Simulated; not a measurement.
The input, for the program:

```yaml
crystal:
  periodic: [false, false, false]
  atoms:
    - {symbol: S, position_ang: [0.000000, 0.000000, 0.000000]}
    - {symbol: H, position_ang: [0.000000, 0.000000, 1.948400]}
basis:
  gaussian: {orbitals: aug-cc-pVDZ}
magnetization: {spin_polarized: false, initial_magnetization: 3}
hamiltonian: {pseudopotentials: {relativity: none}}
correlation: {method: fic_mrcisd_q_relaxed, electrons: valence, active_space: {window: {electrons: 5, orbitals: 6}}}
```

```sh
$ dft run in.yaml --threads 1 --pin off --events-out ev --progress --plain --max-ram 2393MiB
```

The program prints:

```
363 factors; integrals over basis functions are off by at most 1.5e-3 eV
mean field evaluation 1: about -10828.3359 eV, gradient 8.8e0 eV
mean field evaluation 2: about -10828.3362 eV, gradient 8.8e0 eV
mean field evaluation 4: about -10829.2863 eV, gradient 1.5e0 eV
mean field evaluation 8: about -10829.3387 eV, gradient 1.3e-3 eV
mean field evaluation 16: about -10828.5901 eV, gradient 6.2e-4 eV
mean field evaluation 32: about -10828.5897 eV, gradient 1.9e-1 eV
mean field -10829.33871333 eV, -397.9708573253 hartree, gradient 2.1e-6 eV, S^2 3.750000; 7 other end points of the search recorded, 0 dependent functions left out
reference -10829.33871333 eV, -397.9708573253 hartree; 10, 7 occupied and 26, 29 virtual orbitals, 363 factors
state -10829.83823619 eV, -397.9892144520 hartree
contracted CI cycle   1: correlation 0.00000000 eV, 0.0000000000 hartree, residual 1.23e1 eV
contracted CI cycle   2: correlation -2.71566368 eV, -0.0997987994 hartree, residual 2.51e0 eV
contracted CI cycle   3: correlation -2.85092191 eV, -0.1047694479 hartree, residual 9.08e-1 eV
contracted CI cycle   4: correlation -2.87078734 eV, -0.1054994887 hartree, residual 3.57e-1 eV
contracted CI cycle   5: correlation -2.87408539 eV, -0.1056206899 hartree, residual 1.47e-1 eV
contracted CI cycle   6: correlation -2.87462007 eV, -0.1056403390 hartree, residual 5.85e-2 eV
contracted CI cycle   7: correlation -2.87469774 eV, -0.1056431936 hartree, residual 2.05e-2 eV
contracted CI cycle   8: correlation -2.87470692 eV, -0.1056435309 hartree, residual 7.60e-3 eV
contracted CI cycle   9: correlation -2.87470821 eV, -0.1056435781 hartree, residual 2.51e-3 eV
contracted CI cycle  10: correlation -2.87470835 eV, -0.1056435835 hartree, residual 1.01e-3 eV
state -10829.83823619 eV, -397.9892144520 hartree; corrected -10832.90020880 eV, -398.1017398699 hartree
state -10829.74395892 eV, -397.9857498264 hartree
contracted CI cycle   1: correlation -0.00000000 eV, -0.0000000000 hartree, residual 1.27e1 eV
contracted CI cycle   2: correlation -2.86106970 eV, -0.1051423723 hartree, residual 2.24e0 eV
contracted CI cycle   3: correlation -2.96256775 eV, -0.1088723569 hartree, residual 6.45e-1 eV
contracted CI cycle   4: correlation -2.97161195 eV, -0.1092047250 hartree, residual 2.27e-1 eV
contracted CI cycle   5: correlation -2.97264978 eV, -0.1092428645 hartree, residual 9.01e-2 eV
contracted CI cycle   6: correlation -2.97283312 eV, -0.1092496023 hartree, residual 3.71e-2 eV
contracted CI cycle   7: correlation -2.97286935 eV, -0.1092509335 hartree, residual 1.70e-2 eV
contracted CI cycle   8: correlation -2.97287745 eV, -0.1092512313 hartree, residual 8.13e-3 eV
contracted CI cycle   9: correlation -2.97287894 eV, -0.1092512859 hartree, residual 3.38e-3 eV
contracted CI cycle  10: correlation -2.97287915 eV, -0.1092512937 hartree, residual 1.33e-3 eV
contracted CI cycle  11: correlation -2.97287919 eV, -0.1092512950 hartree, residual 4.53e-4 eV
state -10829.74395892 eV, -397.9857498264 hartree; corrected -10832.90234526 eV, -398.1018183834 hartree
state -10829.74395892 eV, -397.9857498264 hartree; corrected -10832.90234526 eV, -398.1018183834 hartree
the orbitals are reached from a further start. From the first start the search ends at -10829.83815786 eV, -397.9892115732 hartree
WARN: the results are in doubt because another end's mean lies 0.094 eV lower, and its corrected mean 0.002 eV higher
Total energy: -10832.90234526 eV, -398.1018183834 hartree
In doubt: another end's mean lies 0.094 eV lower, and its corrected mean 0.002 eV higher
```

Natural occupations: 1.9831 1.0000 1.0000 0.9990 0.0119 0.0060.

Ran on 1 thread of Intel Xeon, shared host: 12 s wall, 0.14 GiB peak host memory.
